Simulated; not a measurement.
Results of rVV10 (plane waves, PAW) for rock-salt ScN.

Input file:

Input:
```yaml
crystal:
  lattice:
    - [0.0, 2.2649644137, 2.2649644137]
    - [2.2649644137, 0.0, 2.2649644137]
    - [2.2649644137, 2.2649644137, 0.0]
  atoms:
    - { symbol: Sc, position: [0.0, 0.0, 0.0] }
    - { symbol: N, position: [0.5, 0.5, 0.5] }
basis:
  ecutwfc: 520
  ecutrho_ratio: 4
  xc_grid: 2
kpoints:
  mp_grid: { grid: [14, 14, 14] }
  band_path:
    path:
      - [0.0, 0.0, 0.0]
      - [0.035714, 0.0, 0.035714]
      - [0.071429, 0.0, 0.071429]
      - [0.107143, 0.0, 0.107143]
      - [0.142857, 0.0, 0.142857]
      - [0.178571, 0.0, 0.178571]
      - [0.214286, 0.0, 0.214286]
      - [0.25, 0.0, 0.25]
      - [0.285714, 0.0, 0.285714]
      - [0.321429, 0.0, 0.321429]
      - [0.357143, 0.0, 0.357143]
      - [0.392857, 0.0, 0.392857]
      - [0.428571, 0.0, 0.428571]
      - [0.464286, 0.0, 0.464286]
      - [0.5, 0.0, 0.5]
      - [0.53125, 0.0625, 0.53125]
      - [0.5625, 0.125, 0.5625]
      - [0.59375, 0.1875, 0.59375]
      - [0.625, 0.25, 0.625]
      - [0.375, 0.375, 0.75]
      - [0.35, 0.35, 0.7]
      - [0.325, 0.325, 0.65]
      - [0.3, 0.3, 0.6]
      - [0.275, 0.275, 0.55]
      - [0.25, 0.25, 0.5]
      - [0.225, 0.225, 0.45]
      - [0.2, 0.2, 0.4]
      - [0.175, 0.175, 0.35]
      - [0.15, 0.15, 0.3]
      - [0.125, 0.125, 0.25]
      - [0.1, 0.1, 0.2]
      - [0.075, 0.075, 0.15]
      - [0.05, 0.05, 0.1]
      - [0.025, 0.025, 0.05]
      - [0.041667, 0.041667, 0.041667]
      - [0.083333, 0.083333, 0.083333]
      - [0.125, 0.125, 0.125]
      - [0.166667, 0.166667, 0.166667]
      - [0.208333, 0.208333, 0.208333]
      - [0.25, 0.25, 0.25]
      - [0.291667, 0.291667, 0.291667]
      - [0.333333, 0.333333, 0.333333]
      - [0.375, 0.375, 0.375]
      - [0.416667, 0.416667, 0.416667]
      - [0.458333, 0.458333, 0.458333]
      - [0.5, 0.5, 0.5]
      - [0.5, 0.472222, 0.527778]
      - [0.5, 0.444444, 0.555556]
      - [0.5, 0.416667, 0.583333]
      - [0.5, 0.388889, 0.611111]
      - [0.5, 0.361111, 0.638889]
      - [0.5, 0.333333, 0.666667]
      - [0.5, 0.305556, 0.694444]
      - [0.5, 0.277778, 0.722222]
      - [0.5, 0.25, 0.75]
      - [0.5, 0.208333, 0.708333]
      - [0.5, 0.166667, 0.666667]
      - [0.5, 0.125, 0.625]
      - [0.5, 0.083333, 0.583333]
      - [0.5, 0.041667, 0.541667]
    npoints: 1
hamiltonian:
  xc: { exchange: rpw86, correlation: pbe }
  dispersion: rvv10
  pseudopotentials: { kind: paw }
scf:
  occupations: { method: fermi_dirac, width: 0.01 }
  convergence: { dr2_threshold: 0.0000000002 }
output:
  forces: true
  stress: true
  eigenvalues: true
  write_bands: true
```

The run printed, among other lines:

```
Crystal: 2 atoms, lattice volume = 23.239 Å³
Basis set: ecut = 520 eV, 609 PW (Γ), exchange–correlation on 48×48×48 points (8 copies of the dense FFT grid, shifted against one another)
Bands: 12, of which v1, the nominal top of the filled ones, is band 8 counted from 1 (7 counted from 0)
Symmetry: 48 space group operations
Space group: Fm-3m (ITA 225), of the structure as read, at distance tolerance 2.9e-5 Å
k-points: 104 of 2744
Functional: x = rpw86, c = pbe(β = 0.06672455060314922) + rvv10(b = 6.3, C = 0.0093)
SCF iter   1: F=—  HF=-2545.989161 eV  |F-HF|=—  |Δ(HF+E_count)|=         —  Δρ=1.82e-2  dr2=7.58e-2
SCF iter   2: F=—  HF=-2545.972702 eV  |F-HF|=—  |Δ(HF+E_count)|=   1.65e-2  Δρ=2.74e-3  dr2=1.93e-3
  ...
SCF iter   5: F=—  HF=-2545.972375 eV  |F-HF|=—  |Δ(HF+E_count)|=   2.20e-6  Δρ=1.67e-5  dr2=5.28e-8
SCF iter   6: F=-2545.972375 eV  HF=-2545.972375 eV  |F-HF|=3.04e-10  |Δ(HF+E_count)|=   7.07e-9  Δρ=9.27e-7  dr2=4.22e-11
SCF 1 converged in 6 iterations: F = -2545.972375 eV  dr2 = 4.22e-11
SCF converged after 6 iterations
Free energy (F): -2545.972375 eV
Internal energy: -2545.972352 eV  (E = F + TS)
E sigma→0 (E₀):  -2545.972363 eV
Fermi energy:    12.381163 eV
--- Forces (eV/Å), atoms counted from 1 ---
  atom   1  Sc    -0.00000000     0.00000000     0.00000000
  atom   2  N      0.00000000    -0.00000000    -0.00000000
--- Stress (GPa, compression-positive) ---
        0.001617      -0.000000      -0.000000
       -0.000000       0.001617      -0.000000
       -0.000000      -0.000000       0.001617
  P = ⅓ Tr σ = 0.0016 GPa (0.016 kbar)
```

The PAW data were made under PBE.
